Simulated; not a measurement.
Spin states of diphosphorus, started from a rough parent molecule geometry. Each multiplicity (1, 3, 5) was relaxed separately from this start (or a copy with other small noise):

```xyz
2

P      0.9692    -0.0026    -0.0069
P     -0.9692     0.0026     0.0069
```

Charge 0. Energies are electronic, without zero-point terms. Only these multiplicities were tried. The multiplicity alone is fixed; the spatial state is the one that the search reached.

### Question
What spin state does r2SCANh/def2-TZVP (unrestricted) prefer here?

### Answer
Singlet < triplet < quintet. The singlet lies lowest; the triplet follows 52.5 kcal/mol above it.

```csv
state,ΔE (kcal/mol),<S²>,point group,bonding,Hessian
singlet,0.0,0.00,D∞h,same bonds,minimum
triplet,52.5,2.02,D∞h,same bonds,minimum
quintet,78.5,6.03,D∞h,same bonds,minimum
```

- singlet: Bonds (Å): P1–P2 1.884.
- triplet: Distances (Å): P1–P2 2.059.
- quintet: Distances (Å): P1–P2 2.345.
